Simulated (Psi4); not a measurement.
**HF/3-21G run of [BH4]− (SMILES [H][B-]([H])([H])[H])**

What is the energy change on altering one bond length of [BH4]− at HF/3-21G? 

The results are computed with Psi4 1.11.

**1. Starting point**

[BH4]−: 5 atoms, total charge -1, spin state singlet. As SMILES, `[H][B-]([H])([H])[H]`. The coordinates come from a GFN2-xTB relaxation.

Bond lengths: B1–H2 1.229 Å, B1–H3 1.229 Å, B1–H4 1.229 Å, B1–H5 1.229 Å. Angles: H2–B1–H3 109.5°, H2–B1–H4 109.5°, H2–B1–H5 109.5°, H3–B1–H4 109.5°, H3–B1–H5 109.5°, H4–B1–H5 109.5°.

**2. A single-point energy at HF/3-21G**

Input file job.in:

```
memory 1600 mb

molecule {
  -1 1
  B      0.000000    -0.000190    -0.000050
  H      0.011880    -0.020580     1.229120
  H      1.154650     0.011840    -0.420810
  H     -0.587600     1.007810    -0.387560
  H     -0.578930    -0.998880    -0.420690
  symmetry c1
}

set basis 3-21G
set puream true
set e_convergence 1e-09
set d_convergence 1e-08
set scf_type pk

E, wfn = energy("hf", return_wfn=True)
oeprop(wfn, "WIBERG_LOWDIN_INDICES", "MULLIKEN_CHARGES", "DIPOLE", title="HF")
```

Command:

```console
$ psi4 job.in job.out -n 1
```

job.out:

```text
[...]
  Running in c1 symmetry.
[...]
  Nuclear repulsion =   10.192673175633663
[...]
  Multiplicity = 1
[...]
  Nalpha       = 5
  Nbeta        = 5
[...]
    Number of basis functions: 17
[...]
   @RHF iter   1:   -26.76330268887781   -6.53391e-01   1.52685e-02 DIIS/ADIIS
[...]
   @RHF iter   8:   -26.81273439843344   -1.70530e-13   7.16318e-10 DIIS
[...]
    Orbital Energies [Eh]
    ---------------------
    Doubly Occupied:
       1A     -7.220781     2A     -0.434738     3A     -0.170556
       4A     -0.170453     5A     -0.170403
[...]
  @RHF Final Energy:   -26.81273439843344
   => Energetics <=
    Nuclear Repulsion Energy =             10.1926731756336633
    One-Electron Energy =                 -57.6769537933781322
    Two-Electron Energy =                  20.6715462193110255
    Total Energy =                        -26.8127343984334416
[...]
 Multipole Moments:
 ------------------------------------------------------------------------------------
     Multipole            Electronic (a.u.)      Nuclear  (a.u.)        Total (a.u.)
 ------------------------------------------------------------------------------------
 L = 1.  Multiply by 2.5417464519 to convert [e a0] to [Debye]
 Dipole X            :          0.0000292           -0.0000000            0.0000292
 Dipole Y            :         -0.0015014            0.0007126           -0.0007888
 Dipole Z            :         -0.0005992            0.0001950           -0.0004042
 Magnitude           :                                                    0.0008868
[...]
  Mulliken Charges: (a.u.)
   Center  Symbol    Alpha    Beta     Spin     Total
       1     B     2.65089  2.65089  0.00000 -0.30177
       2     H     0.58733  0.58733  0.00000 -0.17466
       3     H     0.58726  0.58726  0.00000 -0.17451
       4     H     0.58733  0.58733  0.00000 -0.17466
       5     H     0.58720  0.58720  0.00000 -0.17439
   Total alpha =  5.00000, Total beta =  5.00000, Total charge = -1.00000
  Wiberg Bond Indices using Orthogonal Lowdin Orbitals:
[...]
```

Run time: 2 s. Hardware: 1 thread of Intel Xeon 6975P-C (Granite Rapids), shared host; peak memory 0.18 GiB.

**3. The distorted shape**

Input file input.in:

```
memory 1600 MB

molecule {
  -1 1
  B      0.463146     0.798765     0.336463
  H      0.475026     0.778375     1.565633
  H      1.617796     0.810795    -0.084297
  H     -0.124454     1.806765    -0.051047
  H     -0.578930    -0.998880    -0.420690
  symmetry c1
  no_reorient
  no_com
}

set {
  basis 3-21G
  puream true
  e_convergence 1e-09
  d_convergence 1e-08
  scf_type pk
}

result, w = energy('hf', return_wfn=True)
oeprop(w, 'WIBERG_LOWDIN_INDICES', 'DIPOLE', 'MULLIKEN_CHARGES')
```

Command:

```console
$ psi4 -i input.in -o input.out -n 1
```

input.out:

```text
[...]
  Running in c1 symmetry.
[...]
  Nuclear repulsion =    8.998392953855452
[...]
  Multiplicity = 1
[...]
  Nalpha       = 5
  Nbeta        = 5
[...]
    Number of basis functions: 17
[...]
   @RHF iter   1:   -26.68039420839825   -7.95992e-01   1.22718e-02 DIIS/ADIIS
[...]
   @RHF iter   8:   -26.72538157854844   -8.88178e-13   5.33092e-09 DIIS
[...]
    Orbital Energies [Eh]
    ---------------------
    Doubly Occupied:
       1A     -7.328669     2A     -0.457055     3A     -0.225567
       4A     -0.225504     5A     -0.073732
[...]
  @RHF Final Energy:   -26.72538157854844
   => Energetics <=
    Nuclear Repulsion Energy =              8.9983929538554523
    One-Electron Energy =                 -54.8264963353249613
    Two-Electron Energy =                  19.1027218029210673
    Total Energy =                        -26.7253815785484434
[...]
 Multipole Moments:
 ------------------------------------------------------------------------------------
     Multipole            Electronic (a.u.)      Nuclear  (a.u.)        Total (a.u.)
 ------------------------------------------------------------------------------------
 L = 1.  Multiply by 2.5417464519 to convert [e a0] to [Debye]
 Dipole X            :         -7.1369257            7.0017528           -0.1351730
 Dipole Y            :        -12.3106530           12.0770129           -0.2336401
 Dipole Z            :         -5.1854854            5.0869802           -0.0985052
 Magnitude           :                                                    0.2873373
[...]
  Mulliken Charges: (a.u.)
   Center  Symbol    Alpha    Beta     Spin     Total
       1     B     2.53868  2.53868  0.00000 -0.07736
       2     H     0.57756  0.57756  0.00000 -0.15512
       3     H     0.57752  0.57752  0.00000 -0.15504
       4     H     0.57757  0.57757  0.00000 -0.15513
       5     H     0.72867  0.72867  0.00000 -0.45735
   Total alpha =  5.00000, Total beta =  5.00000, Total charge = -1.00000
  Wiberg Bond Indices using Orthogonal Lowdin Orbitals:
[...]
```

Wall time 1.7 s (1 thread of Intel Xeon 6975P-C (Granite Rapids), shared host); peak memory 0.18 GiB.

**4. What came out**

Level: HF/3-21G.

| quantity | value |
| --- | --- |
| first shape: total energy | -26.81273 Eh |
| first shape: HOMO energy | -4.64 eV |
| first shape: LUMO energy | 15.18 eV |
| first shape: HOMO–LUMO gap (to an unbound level, set by the basis) | 19.82 eV |
| distorted shape: total energy | -26.72538 Eh |
| distorted shape: HOMO energy | -2.01 eV |
| distorted shape: LUMO energy | 10.37 eV |
| distorted shape: HOMO–LUMO gap (to an unbound level, set by the basis) | 12.38 eV |
| energy change with the B1–H5 bond stretched from 1.229 to 2.211 Å | 2.377 eV |

With the B1–H5 bond stretched from 1.229 to 2.211 Å the energy rises by 2.38 eV (55 kcal/mol). The first shape isn't relaxed at this level, so the change isn't measured from a minimum. Mulliken charges (first shape) run from -0.30 on B1 to -0.17 on H5; they depend strongly on the basis. Mulliken charges (distorted shape) run from -0.46 on H5 to -0.08 on B1; they depend strongly on the basis.
